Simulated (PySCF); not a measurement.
Molecule: Maleimide (O=C1C=CC(=O)N1, C4H3NO2).

Atom-mapped SMILES (the numbers label the heavy atoms): `[O:1]=[C:2]1[CH:3]=[CH:4][C:5](=[O:6])[NH:7]1` (H(Xn): hydrogen on atom n).

Geometry PBE0-D3(BJ)/def2-SVP throughout; GIAO in PySCF 2.14, gas phase, one conformer, non-relativistic; equivalent atoms averaged; functional PBE0.

For orientation, cc-pVDZ gives these shifts δ (against H2O, TMS, NH3 at the same level): O1/O6 482.4, C2/C5 164.5, C3/C4 134.8, N7 155.5, H(C3)/H(C4) 6.32, H(N7) 5.65 ppm.

A run gave: O1/O6 466.7, C2/C5 114.2, C3/C4 109.5, N7 88.9, H(C3)/H(C4) 6.59, H(N7) 6.55 ppm (shifts δ (against H2O, TMS, NH3 at the same level)).

Q: Which basis set was used in that run?
A. 6-31G
B. STO-3G
C. 6-31G*
D. 6-311+G(2d,p)
E. aug-cc-pVDZ

A: B. C2/C5 tells them apart best: STO-3G gives 114.2, 6-311+G(2d,p) gives 171.5, 6-31G* gives 159.0, 6-31G gives 163.4, aug-cc-pVDZ gives 168.1 ppm.

Time and hardware: 6 timed runs behind this (inputs of 10 atoms) took 2.9 to 34 s of wall time each (median 12 s), on one thread (processor not recorded). For example: PBE0/STO-3G NMR shielding, 2.9 s; PBE0/aug-cc-pVDZ NMR shielding, 34 s. Each time covers all that its run computed.
